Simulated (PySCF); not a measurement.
Match the calculated data to a structure.

All candidates are C4H8S.

- NMR, other nuclei: isotropic shieldings of nuclei other than C and H, by class: 641 (1 S) ppm [GIAO PBE0/pcSseg-1]
- Dipole: 2.22 D [PBE0/pcSseg-1]
- 13C NMR: chemical shifts (computed TMS as zero) by class: 42.8 (1 C), 37.0 (1 C), 31.0 (2 C) ppm [GIAO PBE0/pcSseg-1]
- Rotational structure: rotational constants A, B, C: 5.573, 3.521, 3.043 GHz [GFN2-xTB]
- 1H NMR: chemical shifts (computed TMS as zero) by class: 2.28 (2 H), 1.63 (6 H) ppm [GIAO PBE0/pcSseg-1]

The electronic properties come from PySCF, for the isolated species, density fitting. Levels stand in brackets. Geometry: GFN2-xTB; no solvent, vibrations or thermal averaging. NMR values are class means; diastereotopic atoms form classes of their own.

Task: Which candidate is it?
A. `C/C=C/SC`
B. `CC1(C)CS1`
C. `SC1CCC1`

Result: B. It is `CC1(C)CS1`. Numbering: `[CH3:1][C:2]1([CH3:3])[CH2:4][S:5]1`. Its formula, C4H8S, gives 1 degree of unsaturation: 1 ring and 0 π bonds in the structure found. 4 carbons fall into 3 classes; from least to most shielded: ring sp3 carbon bound to sulfur [C2] (42.8 ppm), ring sp3 carbon bound to sulfur [C4] (37.0 ppm), methyl carbon [C1/C3] (31.0 ppm, 2 C). Hydrogen classes from least to most shielded: 2 H on an sp3 carbon bound to sulfur, C4 (2.28 ppm), 6 H on 2 methyl carbons, C1/C3 (1.63 ppm, a mean of values up to 1.0 ppm apart in this geometry). The other shieldings belong to: 641 ppm, sulfide sulfur [S5]. The optimised geometry has point group Cs and is an asymmetric top.

The others, at the same levels:
- `SC1CCC1` fails: its computed 13C shifts are 37.4 (1 C), 32.9 (2 C), 17.4 (1 C) ppm, 1H shifts are 3.74 (1 H), 2.40 (2 H), 2.10 (2 H), 2.03 (1 H), 1.98 (1 H), 1.96 (1 H) ppm and rotational constant A is 9.474 GHz (against 5.573 GHz).
- `C/C=C/SC` fails: it has 4 carbon classes against 3; its computed 13C shifts are 133.9 (1 C), 122.0 (1 C), 22.7 (1 C), 17.7 (1 C) ppm, 1H shifts are 6.09 (1 H), 5.05 (1 H), 2.13 (3 H), 1.97 (3 H) ppm and rotational constant A is 9.772 GHz (against 5.573 GHz).

Each candidate is one conformer, not necessarily the lowest. The conformers computed, where there is a choice (atom-mapped SMILES and torsion angles):
- `[SH:1][CH:2]1[CH2:3][CH2:4][CH2:5]1`: H–S1–C2–C3 69°
- `[CH3:1]/[CH:2]=[CH:3]/[S:4][CH3:5]`: C2–C3–S4–C5 0°

Run times: 4 timed runs behind this (inputs of 13 atoms) took 9.9 to 22 s of wall time each, on one thread (processor not recorded).
